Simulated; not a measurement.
in.yaml

```yaml
crystal:
  periodic: [false, false, false]
  atoms:
    - {symbol: Mo, position_ang: [0.002605, -0.020142, -0.000154]}
    - {symbol: H, position_ang: [-0.162270, 0.974816, -1.359357]}
    - {symbol: H, position_ang: [-0.085649, 0.942392, 1.374055]}
basis:
  gaussian: {orbitals: def2-SVP}
correlation: {active_space: {window: {electrons: 2, orbitals: 2}, places: [1, 2]}}
```

```sh
$ dft run in.yaml --threads 1 --pin off --events-out ev --progress --plain --max-ram 2393MiB
```

**Question.** What does the program do with this input?

**Answer.** Refused. The input was made wrong on purpose (two definitions of the active space), so the run isn't a sound calculation of what was asked.
```
Error: invalid value for `correlation.active_space`: name one of window, places and ras
```

Run time: the calculation behind this (3 atoms in its input) lasted 0.03 s of wall time on one thread of Arm Neoverse N1. The host was shared, and the program was a development build.
